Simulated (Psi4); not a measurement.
# ClNa (SMILES [Na][Cl]) at SCS-DLPNO-MP2/aug-cc-pVDZ (density fitting, density fitting for correlation, pno convergence tight)

Wanted: a single-point energy of ClNa. Input form: a Python script.

Program for the calculation: Psi4 1.11.

## 1. Starting point

The species is ClNa (2 atoms), typed as a singlet with charge 0. As SMILES, `[Na][Cl]`. Geometry: relaxed at PBE0-D4/def2-TZVP.

Bond lengths: Na1–Cl2 2.358 Å.

## 2. The energy at SCS-DLPNO-MP2/aug-cc-pVDZ (density fitting, density fitting for correlation, pno convergence tight)

The input, clna.xyz:

```xyz
2
ClNa
Na    -0.989600     0.304100    -0.517000
Cl     1.019100    -0.364200     0.521000
```

The input, job.py:

```python
import psi4

psi4.set_memory(1600000000)
psi4.set_num_threads(1)
psi4.core.set_output_file('run.log', False)

with open('clna.xyz') as f:
    atoms = ''.join(f.readlines()[2:])
m = psi4.geometry('0 1\n' + atoms + 'symmetry c1')

psi4.set_options({
    'reference': 'rhf',
    'scf_type': 'df',
    'freeze_core': True,
    'pno_convergence': 'tight',
    'r_convergence': 1e-09,
    'level_shift': 5.0,
    'maxiter': 60,
})

result = psi4.energy("scs-dlpno-mp2/aug-cc-pVDZ")
print('E =', round(result, 9))
```

Started as:

```
python job.py
```

run.log:

```text
=> Loading Basis Set <=

    Name: AUG-CC-PVDZ
    Role: ORBITAL
    Keyword: BASIS

         ---------------------------------------------------------
                                   SCF
                              RHF Reference
                        1 Threads,   1525 MiB Core
         ---------------------------------------------------------

  ==> Geometry <==

    Molecular point group: c1
    Full point group: C_inf_v

    Geometry (in Angstrom), charge = 0, multiplicity = 1:

       Center              X                  Y                   Z               Mass
    ------------   -----------------  -----------------  -----------------  -----------------
         NA           0.000000000000     0.000000000000    -1.422523679989    22.989769282000
         CL          -0.000000000000    -0.000000000000     0.935217735009    34.968852682000

  Running in c1 symmetry.

  Rotational constants: A = ************  B =      0.21863  C =      0.21863 [cm^-1]
  Rotational constants: A = ************  B =   6554.30896  C =   6554.30896 [MHz]
  Nuclear repulsion =   41.970734265337235

  Charge       = 0
  Multiplicity = 1
  Electrons    = 28
  Nalpha       = 14
  Nbeta        = 14

  ==> Algorithm <==

  SCF Algorithm Type is DF.
  DIIS enabled.
  MOM disabled.
  Fractional occupation disabled.
  Guess Type is SAD.
  Energy threshold   = 1.00e-08
  Density threshold  = 1.00e-08
  Integral threshold = 1.00e-12

  ==> Primary Basis <==

  Basis Set: AUG-CC-PVDZ
    Blend: AUG-CC-PVDZ
    Number of shells: 22
    Number of basis functions: 54
    Number of Cartesian functions: 58
    Spherical Harmonics?: true
    Max angular momentum: 2

   => Loading Basis Set <=

    Name: (AUG-CC-PVDZ AUX)
    Role: JKFIT
    Keyword: DF_BASIS_SCF

  ==> Integral Setup <==

  DFHelper Memory: AOs need 0.006 GiB; user supplied 1.118 GiB.
  SCF_SUBTYPE=INCORE selected. In-core MEM_DF algorithm will be used.
  Using in-core AOs.

  ==> MemDFJK: Density-Fitted J/K Matrices <==

    J tasked:                   Yes
    K tasked:                   Yes
    wK tasked:                   No
    Memory [MiB]:              1144
    Algorithm:                 Core
    Schwarz Cutoff:           1E-12
    Mask sparsity (%):       0.0000
    Fitting Condition:        1E-10

   => Auxiliary Basis Set <=

  Basis Set: (AUG-CC-PVDZ AUX)
    Blend: AUG-CC-PVDZ-JKFIT + DEF2-UNIVERSAL-JKFIT
    Number of shells: 74
    Number of basis functions: 240
    Number of Cartesian functions: 287
    Spherical Harmonics?: true
    Max angular momentum: 4

  Minimum eigenvalue in the overlap matrix is 1.5439985248E-03.
  Reciprocal condition number of the overlap matrix is 3.8017209518E-04.
    Using symmetric orthogonalization.

  ==> Pre-Iterations <==

  SCF Guess: Superposition of Atomic Densities via on-the-fly atomic UHF (no occupation information).

   -------------------------
    Irrep   Nso     Nmo
   -------------------------
     A         54      54
   -------------------------
    Total      54      54
   -------------------------

  ==> Iterations <==

                           Total Energy        Delta E     RMS |[F,P]|

   @DF-RHF iter SAD:  -620.93028810544331   -6.20930e+02   0.00000e+00
   @DF-RHF iter   1:  -621.38935181830300   -4.59064e-01   4.85765e-03 ADIIS/DIIS
   @DF-RHF iter   2:  -621.43243862856139   -4.30868e-02   2.03940e-03 ADIIS/DIIS
   @DF-RHF iter   3:  -621.43826725091128   -5.82862e-03   1.13555e-04 ADIIS/DIIS
   @DF-RHF iter   4:  -621.43831286351281   -4.56126e-05   3.24518e-05 DIIS
   @DF-RHF iter   5:  -621.43831723039375   -4.36688e-06   7.35158e-06 DIIS
   @DF-RHF iter   6:  -621.43831752225719   -2.91863e-07   2.01770e-06 DIIS
   @DF-RHF iter   7:  -621.43831756072996   -3.84728e-08   2.73024e-07 DIIS
   @DF-RHF iter   8:  -621.43831756133898   -6.09020e-10   5.58870e-08 DIIS
   @DF-RHF iter   9:  -621.43831756135990   -2.09184e-11   1.17152e-08 DIIS
   @DF-RHF iter  10:  -621.43831756136080   -9.09495e-13   1.37923e-09 DIIS
  Energy and wave function converged.

  ==> Post-Iterations <==

    Orbital Energies [Eh]
    ---------------------

    Doubly Occupied:

       1A   -104.704684     2A    -40.500910     3A    -10.429855
       4A     -7.896291     5A     -7.895449     6A     -7.895449
       7A     -2.824247     8A     -1.546529     9A     -1.546367
      10A     -1.546367    11A     -0.942719    12A     -0.370746
      13A     -0.352722    14A     -0.352722

    Virtual:

      15A     -0.020515    16A      0.010528    17A      0.010528
      18A      0.012926    19A      0.026218    20A      0.040017
      21A      0.040017    22A      0.066438    23A      0.124088
      24A      0.124088    25A      0.125545    26A      0.135783
      27A      0.138327    28A      0.138327    29A      0.176824
      30A      0.176824    31A      0.217516    32A      0.217516
      33A      0.224661    34A      0.261092    35A      0.364004
      36A      0.364004    37A      0.390772    38A      0.390772
      39A      0.402625    40A      0.533799    41A      0.576506
      42A      0.576506    43A      0.661208    44A      0.661208
      45A      0.696360    46A      1.063700    47A      1.063700
      48A      1.226983    49A      1.405716    50A      1.515127
      51A      1.515127    52A      1.584094    53A      1.584094
      54A      1.614102

    Final Occupation by Irrep:
              A
    DOCC [    14 ]
    NA   [    14 ]
    NB   [    14 ]

  @DF-RHF Final Energy:  -621.43831756136080

   => Energetics <=

    Nuclear Repulsion Energy =             41.9707342653372351
    One-Electron Energy =                -949.2079889172404137
    Two-Electron Energy =                 285.7989370905423243
    Total Energy =                       -621.4383175613609183

Computation Completed

Properties will be evaluated at   0.000000,   0.000000,   0.000000 [a0]

Properties computed using the SCF density matrix

 Multipole Moments:

 ------------------------------------------------------------------------------------
     Multipole            Electronic (a.u.)      Nuclear  (a.u.)        Total (a.u.)
 ------------------------------------------------------------------------------------

 L = 1.  Multiply by 2.5417464519 to convert [e a0] to [Debye]
 Dipole X            :         -0.0000000           -0.0000000           -0.0000000
 Dipole Y            :         -0.0000000           -0.0000000           -0.0000000
 Dipole Z            :         -4.1537203            0.4742098           -3.6795105
 Magnitude           :                                                    3.6795105

 ------------------------------------------------------------------------------------

	total time  =          1 seconds =       0.02 minutes

  //>>>>>>>>>>>>>>>>>>>>>>>>>>>>>>>>>>>//
  //             DLPNO-MP2             //
  //<<<<<<<<<<<<<<<<<<<<<<<<<<<<<<<<<<<//

   => Loading Basis Set <=

    Name: (AUG-CC-PVDZ AUX)
    Role: RIFIT
    Keyword: DF_BASIS_MP2

   --------------------------------------------
                     DLPNO-MP2
   --------------------------------------------

  DLPNO convergence set to TIGHT.

  Detailed DLPNO thresholds and cutoffs:
    T_CUT_DO     = 5.000e-03
    T_CUT_PNO    = 1.000e-09
    T_CUT_DO_IJ  = 1.000e-05
    T_CUT_PRE    = 1.000e-06
    T_CUT_DO_PRE = 3.000e-02
    T_CUT_MKN    = 1.000e-03
    T_CUT_CLMO   = 1.000e-04
    T_CUT_CPAO   = 1.000e-04
    S_CUT        = 1.000e-08
    F_CUT        = 1.000e-05

  ==> Boys Localizer <==

    Convergence =   1.000E-12
    Maxiter     =        1000

    Iteration                   Metric       Residual
    @Boys    0   1.1156124300568546E+01              -
    @Boys    1   1.3712593163603652E+01   2.291539E-01
    @Boys    2   1.4067272542068071E+01   2.586523E-02
    @Boys    3   1.4070476851214659E+01   2.277847E-04
    @Boys    4   1.4071703676729861E+01   8.719147E-05
    @Boys    5   1.4073544701230244E+01   1.308317E-04
    @Boys    6   1.4074589286302105E+01   7.422331E-05
    @Boys    7   1.4075819613370566E+01   8.741478E-05
    @Boys    8   1.4076624584649389E+01   5.718823E-05
    @Boys    9   1.4077219889008699E+01   4.229028E-05
    @Boys   10   1.4077980821718395E+01   5.405419E-05
    @Boys   11   1.4078763145643265E+01   5.557075E-05
    @Boys   12   1.4079181039440062E+01   2.968256E-05
    @Boys   13   1.4079499468005487E+01   2.261698E-05
    @Boys   14   1.4079953501146633E+01   3.224782E-05
    @Boys   15   1.4080272580210160E+01   2.266194E-05
    @Boys   16   1.4080520920367899E+01   1.763745E-05
    @Boys   17   1.4080821676622687E+01   2.135974E-05
    @Boys   18   1.4081002863826873E+01   1.286766E-05
    @Boys   19   1.4081203187912617E+01   1.422655E-05
    @Boys   20   1.4081377803667046E+01   1.240063E-05
    @Boys   21   1.4081553370144119E+01   1.246799E-05
    @Boys   22   1.4081650601539767E+01   6.904877E-06
    @Boys   23   1.4081721978114530E+01   5.068765E-06
    @Boys   24   1.4081833750275331E+01   7.937393E-06
    @Boys   25   1.4081886873084462E+01   3.772435E-06
    @Boys   26   1.4081967187199362E+01   5.703363E-06
    @Boys   27   1.4082011760653032E+01   3.165286E-06
    @Boys   28   1.4082059783886463E+01   3.410254E-06
    @Boys   29   1.4082099891841366E+01   2.848160E-06
    @Boys   30   1.4082133478291983E+01   2.385046E-06
    @Boys   31   1.4082150551850937E+01   1.212427E-06
    @Boys   32   1.4082168484572064E+01   1.273436E-06
    @Boys   33   1.4082185827560645E+01   1.231557E-06
    @Boys   34   1.4082213184861180E+01   1.942689E-06
    @Boys   35   1.4082229616781127E+01   1.166856E-06
    @Boys   36   1.4082243118735260E+01   9.587938E-07
    @Boys   37   1.4082253900226986E+01   7.656090E-07
    @Boys   38   1.4082261437846677E+01   5.352566E-07
    @Boys   39   1.4082268019002557E+01   4.673366E-07
    @Boys   40   1.4082276766375372E+01   6.211622E-07
    @Boys   41   1.4082283890976907E+01   5.059268E-07
    @Boys   42   1.4082288653624362E+01   3.382014E-07
    @Boys   43   1.4082294086830956E+01   3.858184E-07
    @Boys   44   1.4082297030647840E+01   2.090438E-07
    @Boys   45   1.4082301622686536E+01   3.260859E-07
    @Boys   46   1.4082304034681028E+01   1.712784E-07
    @Boys   47   1.4082306134909309E+01   1.491395E-07
    @Boys   48   1.4082308118569875E+01   1.408619E-07
    @Boys   49   1.4082310265042670E+01   1.524234E-07
    @Boys   50   1.4082311819709348E+01   1.103986E-07
    @Boys   51   1.4082313388706204E+01   1.114161E-07
    @Boys   52   1.4082314468592203E+01   7.668385E-08
    @Boys   53   1.4082315205185964E+01   5.230630E-08
    @Boys   54   1.4082315984703879E+01   5.535439E-08
    @Boys   55   1.4082317049961498E+01   7.564506E-08
    @Boys   56   1.4082317993422457E+01   6.699615E-08
    @Boys   57   1.4082318541218315E+01   3.889955E-08
    @Boys   58   1.4082319177518947E+01   4.518437E-08
    @Boys   59   1.4082319630653354E+01   3.217754E-08
    @Boys   60   1.4082320076570632E+01   3.166504E-08
    @Boys   61   1.4082320377362679E+01   2.135955E-08
    @Boys   62   1.4082320784668354E+01   2.892319E-08
    @Boys   63   1.4082321034161591E+01   1.771677E-08
    @Boys   64   1.4082321368186234E+01   2.371943E-08
    @Boys   65   1.4082321542555722E+01   1.238216E-08
    @Boys   66   1.4082321670763873E+01   9.104191E-09
    @Boys   67   1.4082321855470271E+01   1.311619E-08
    @Boys   68   1.4082322023989542E+01   1.196672E-08
    @Boys   69   1.4082322105842167E+01   5.812438E-09
    @Boys   70   1.4082322183144084E+01   5.489288E-09
    @Boys   71   1.4082322293709190E+01   7.851340E-09
    @Boys   72   1.4082322361459592E+01   4.811025E-09
    @Boys   73   1.4082322424704500E+01   4.491085E-09
    @Boys   74   1.4082322478225873E+01   3.800607E-09
    @Boys   75   1.4082322515031084E+01   2.613575E-09
    @Boys   76   1.4082322554961991E+01   2.835534E-09
    @Boys   77   1.4082322616303692E+01   4.355936E-09
    @Boys   78   1.4082322660978681E+01   3.172416E-09
    @Boys   79   1.4082322690104437E+01   2.068249E-09
    @Boys   80   1.4082322722096626E+01   2.271798E-09
    @Boys   81   1.4082322743369499E+01   1.510608E-09
    @Boys   82   1.4082322761309658E+01   1.273949E-09
    @Boys   83   1.4082322778319138E+01   1.207860E-09
    @Boys   84   1.4082322797884512E+01   1.389357E-09
    @Boys   85   1.4082322810185918E+01   8.735353E-10
    @Boys   86   1.4082322820815897E+01   7.548455E-10
    @Boys   87   1.4082322831344921E+01   7.476767E-10
    @Boys   88   1.4082322840796165E+01   6.711424E-10
    @Boys   89   1.4082322853869581E+01   9.283565E-10
    @Boys   90   1.4082322861046112E+01   5.096128E-10
    @Boys   91   1.4082322867931879E+01   4.889653E-10
    @Boys   92   1.4082322871488019E+01   2.525251E-10
    @Boys   93   1.4082322875283792E+01   2.695417E-10
    @Boys   94   1.4082322880551986E+01   3.740998E-10
    @Boys   95   1.4082322884888857E+01   3.079656E-10
    @Boys   96   1.4082322887858723E+01   2.108932E-10
    @Boys   97   1.4082322891144855E+01   2.333516E-10
    @Boys   98   1.4082322894180535E+01   2.155667E-10
    @Boys   99   1.4082322896114075E+01   1.373026E-10
    @Boys  100   1.4082322897324962E+01   8.598634E-11
    @Boys  101   1.4082322898730903E+01   9.983724E-11
    @Boys  102   1.4082322899906536E+01   8.348295E-11
    @Boys  103   1.4082322901402391E+01   1.062221E-10
    @Boys  104   1.4082322902107661E+01   5.008197E-11
    @Boys  105   1.4082322902643739E+01   3.806743E-11
    @Boys  106   1.4082322903550649E+01   6.440060E-11
    @Boys  107   1.4082322904043584E+01   3.500385E-11
    @Boys  108   1.4082322904802108E+01   5.386355E-11
    @Boys  109   1.4082322905304258E+01   3.565814E-11
    @Boys  110   1.4082322905645299E+01   2.421766E-11
    @Boys  111   1.4082322905962361E+01   2.251489E-11
    @Boys  112   1.4082322906316977E+01   2.518163E-11
    @Boys  113   1.4082322906513154E+01   1.393075E-11
    @Boys  114   1.4082322906781897E+01   1.908373E-11
    @Boys  115   1.4082322906941984E+01   1.136794E-11
    @Boys  116   1.4082322907126436E+01   1.309809E-11
    @Boys  117   1.4082322907259414E+01   9.442908E-12
    @Boys  118   1.4082322907365670E+01   7.545370E-12
    @Boys  119   1.4082322907505525E+01   9.931199E-12
    @Boys  120   1.4082322907565242E+01   4.240605E-12
    @Boys  121   1.4082322907646708E+01   5.784948E-12
    @Boys  122   1.4082322907716469E+01   4.953805E-12
    @Boys  123   1.4082322907792138E+01   5.373350E-12
    @Boys  124   1.4082322907836780E+01   3.170047E-12
    @Boys  125   1.4082322907876913E+01   2.849901E-12
    @Boys  126   1.4082322907914440E+01   2.664853E-12
    @Boys  127   1.4082322907956526E+01   2.988530E-12
    @Boys  128   1.4082322907998163E+01   2.956743E-12
    @Boys  129   1.4082322908028422E+01   2.148684E-12
    @Boys  130   1.4082322908048539E+01   1.428546E-12
    @Boys  131   1.4082322908069068E+01   1.457810E-12
    @Boys  132   1.4082322908086784E+01   1.258003E-12
    @Boys  133   1.4082322908104175E+01   1.234919E-12
    @Boys  134   1.4082322908116417E+01   8.693631E-13

    Boys Localizer converged.

  ==> Forming Local MO Domains <==

    Auxiliary BFs per Local MO:
      Average =  258 AUX BFs (2 atoms)
      Min     =  258 AUX BFs (2 atoms)
      Max     =  258 AUX BFs (2 atoms)

    Projected AOs per Local MO:
      Average =   54 PAOs (2 atoms)
      Min     =   54 PAOs (2 atoms)
      Max     =   54 PAOs (2 atoms)

    Local MOs per Local MO:
      Average =    4 LMOs
      Min     =    4 LMOs
      Max     =    4 LMOs

    Screened 0 of 16 LMO pairs (0.00 %)
             0 pairs met overlap criteria
             4 pairs met energy criteria

    Screened LMO pair energy =  0.000000000000

  ==> Merging LMO Domains into LMO Pair Domains <==

    Auxiliary BFs per Local MO pair:
      Average =  258 AUX BFs (2 atoms)
      Min     =  258 AUX BFs (2 atoms)
      Max     =  258 AUX BFs (2 atoms)

    Local MOs per Local MO pair:
      Average =    4 LMOs
      Min     =    4 LMOs
      Max     =    4 LMOs

    Projected AOs per Local MO pair:
      Average =   54 PAOs (2 atoms)
      Min     =   54 PAOs (2 atoms)
      Max     =   54 PAOs (2 atoms)

    Coefficient sparsity in AO -> LMO transform:   0.00 %
    Coefficient sparsity in AO -> PAO transform:   0.00 %
    Coefficient sparsity in combined transforms:   0.00 %

    Storing transformed LMO/PAO integrals in sparse format.
    Required memory: 0.000 GiB (0.00 % reduction from dense format)

  ==> Transforming 3-Index Integrals to LMO/PAO basis <==

  ==> Forming Pair Natural Orbitals <==

    Natural Orbitals per Local MO pair:
      Avg:  34 NOs
      Min:  33 NOs
      Max:  35 NOs

    PNO truncation energy = -0.000000014549

  ==> Local MP2 <==

    E_CONVERGENCE = 1.00e-06
    R_CONVERGENCE = 1.00e-09

                     Corr. Energy    Delta E     Max R
  @LMP2 iter   0:  -0.154950328447 -1.550e-01  5.966e-04
  @LMP2 iter   1:  -0.157632818530 -2.682e-03  1.860e-04
  @LMP2 iter   2:  -0.157766829550 -1.340e-04  3.933e-05
  @LMP2 iter   3:  -0.157777611539 -1.078e-05  1.199e-05
  @LMP2 iter   4:  -0.157778422452 -8.109e-07  1.739e-06
  @LMP2 iter   5:  -0.157778448307 -2.586e-08  5.490e-07
  @LMP2 iter   6:  -0.157778450064 -1.756e-09  1.066e-07
  @LMP2 iter   7:  -0.157778450175 -1.114e-10  3.608e-08
  @LMP2 iter   8:  -0.157778450183 -7.787e-12  6.417e-09
  @LMP2 iter   9:  -0.157778450183 -3.018e-13  1.846e-09
  @LMP2 iter  10:  -0.157778450183 -2.212e-14  6.318e-10

  Total DLPNO-MP2 Correlation Energy:  -0.157778464732
    MP2 Correlation Energy:            -0.157778450183
    LMO Truncation Correction:          0.000000000000
    PNO Truncation Correction:         -0.000000014549

	total time  =          0 seconds =       0.00 minutes
```

On the terminal:

```text
E = -621.590534899
```

It took 1.7 s on 1 thread of Intel Xeon 6975P-C (Granite Rapids), shared host; peak memory 0.25 GiB.

## 3. Summary of results

At SCS-DLPNO-MP2/aug-cc-pVDZ (density fitting, density fitting for correlation, pno convergence tight), 10 core orbitals frozen:

| quantity | value |
| --- | --- |
| total energy | -621.59053 Eh |
| HOMO energy (Hartree–Fock orbitals) | -9.60 eV |
| LUMO energy (Hartree–Fock orbitals) | -0.56 eV |
| HOMO–LUMO gap (Hartree–Fock orbitals) | 9.04 eV |
| correlation energy (10 core orbitals frozen) | -152.2 mEh |
